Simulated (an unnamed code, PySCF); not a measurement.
This unnamed-code input computes a PBE/def2-TZVPD energy:

Unnamed-code input:
```yaml
crystal:
  periodic: [false, false, false]
  atoms:
    - {symbol: C, position_ang: [-0.05316392, -0.04635286, -0.58158914]}
    - {symbol: O, position_ang: [-0.06242287, 0.00239196, 0.58918395]}
    - {symbol: H, position_ang: [0.81836650, 0.25898153, -1.22393672]}
basis:
  gaussian:
    orbitals: def2-TZVPD
hamiltonian:
  xc: {name: PBE}
magnetization: {spin_polarized: true, initial_magnetization: 1}
output: {forces: true}
```

Question: Write an input for the same energy in PySCF and say what it gives.

Answer: 
```python
from pyscf import gto, scf, dft

mol = gto.M(
    atom='''
    C    -0.05316392   -0.04635286   -0.58158914
    O    -0.06242287    0.00239196    0.58918395
    H     0.81836650    0.25898153   -1.22393672
    ''',
    basis='def2-tzvpd',
    charge=0,
    spin=1,
    verbose=4,
)

mf = dft.UKS(mol, xc='pbe').density_fit(auxbasis='def2-universal-jkfit')
mf.grids.level = 3
mf.conv_tol = 1e-9
mf.max_cycle = 100
mf.max_memory = 1500
mf.kernel()
if not mf.converged:
    mf = mf.newton()
    mf.kernel(mf.make_rdm1())
for _ in range(2):
    mo, _, stable, _ = mf.stability(return_status=True)
    if stable:
        break
    mf.kernel(mf.make_rdm1(mo, mf.mo_occ))
mf.analyze()
```
It gives -113.77608 Eh, and the unnamed code -113.77605 Eh, a difference of 0.03 mEh, from the treatment of integrals and grids.

It need not be the lowest isomer of its formula.
